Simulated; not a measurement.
Geometry (Å), basis def2-TZVPD:
```xyz
3

O     -1.66114     0.13058     0.03707
C     -0.58345    -0.40829    -0.06363
S      1.04936     0.08782     0.00533
```

Output of a run of the program:

```
WARN dft: RAYON_NUM_THREADS=1 ignored (pool sized by the plan → 1); use --threads N
Functional definition: BHLYP
integrals: 0.04 GiB planned
781 factors; their error is unknown
mean field: 0.47 GiB planned
mean field evaluation 1: about -13918.1918 eV, gradient 1.4e1 eV
mean field evaluation 2: about -13917.6673 eV, gradient 1.9e1 eV
mean field evaluation 4: about -13919.4414 eV, gradient 1.4e0 eV
mean field evaluation 8: about -13919.5444 eV, gradient 2.0e-1 eV
mean field evaluation 16: about -13919.5446 eV, gradient 2.1e-4 eV
mean field -13919.54462174 eV, -511.5338298429 hartree, gradient 5.3e-5 eV, S^2 0.760504; 0 other end points of the search recorded, 0 dependent functions left out
the calculation of the forces begins
reference -13919.54475605 eV, -511.5338347786 hartree; 16, 15 occupied and 107, 108 virtual orbitals, 781 factors
Total energy: -13919.54475605 eV, -511.5338347786 hartree
Atom 0 at    -1.661145     0.130576     0.037068 Å, force     1.341860    -0.693945    -0.129260 eV/Å
Atom 1 at    -0.583445    -0.408291    -0.063629 Å, force    -0.961674     0.824636     0.147878 eV/Å
Atom 2 at     1.049364     0.087821     0.005327 Å, force    -0.380186    -0.130691    -0.018617 eV/Å
Dipole moment:    -0.037719    -0.021995    -0.003371 e Å
```

Q: Write an input that produces this run.

A: Several could match; the one computed here: 
Input:
```yaml
crystal:
  periodic: [false, false, false]
  atoms:
    - {symbol: O, position_ang: [-1.66114469, 0.13057589, 0.03706797]}
    - {symbol: C, position_ang: [-0.58344504, -0.40829064, -0.06362926]}
    - {symbol: S, position_ang: [1.04936424, 0.08782104, 0.00532698]}
basis:
  gaussian:
    orbitals: def2-TZVPD
hamiltonian:
  xc: {name: BHLYP}
total_charge: -1
magnetization: {spin_polarized: true, initial_magnetization: 1}
output: {forces: true}
```
